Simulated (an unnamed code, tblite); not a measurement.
# Loss of HF: C3H5F → C3H4 + HF

Species: C3H5F `FC1CC1`, singlet; C3H4 (allene) `C=C=C`, singlet; HF (hydrogen fluoride), singlet. 

Shapes, held fixed at every level: PBE0-D4/def2-TZVP. Programs: unnamed code, tblite 0.8.0. The zero-point and thermal change to 298 K, harmonic and unscaled (PBE0-D4/def2-TZVP), is -15.8 kJ/mol.

Problem. Estimate ΔH(298 K) of this reaction.

Solution. The highest level, CCSD(T)/CBS estimate, gives ΔH(298 K) = +45.6 kJ/mol; the levels span +43.8 to +188.2. GFN1-xTB strays far from the other rows. The column of differences is taken from that level and isn't an error. No measured value is set beside it here. The CBS estimate extrapolates MP2 from def2-TZVPP and def2-QZVPP and adds CCSD(T) − MP2 in the triple-zeta set, cores frozen.

| level | kind | ΔH(298 K) (kJ/mol) | less CCSD(T)/CBS estimate |
| --- | --- | --- | --- |
| GFN1-xTB | semi-empirical | +188.2 | +142.6 |
| HF/def2-TZVPP | Hartree–Fock | +43.8 | -1.8 |
| SPW92/def2-TZVPP | LDA | +106.7 | +61.1 |
| PBE-D4/def2-TZVPP | GGA | +61.7 | +16.1 |
| PBE0-D4/def2-TZVPP | global hybrid | +78.2 | +32.6 |
| r2SCAN0-D4/def2-TZVPP | global hybrid | +78.2 | +32.6 |
| MP2/def2-TZVPP | perturbation theory | +58.1 | +12.5 |
| CCSD/def2-TZVPP | coupled cluster or CI | +52.3 | +6.7 |
| CCSD(T)/CBS estimate | coupled cluster or CI | +45.6 | 0.0 |

The unnamed code was a development build.
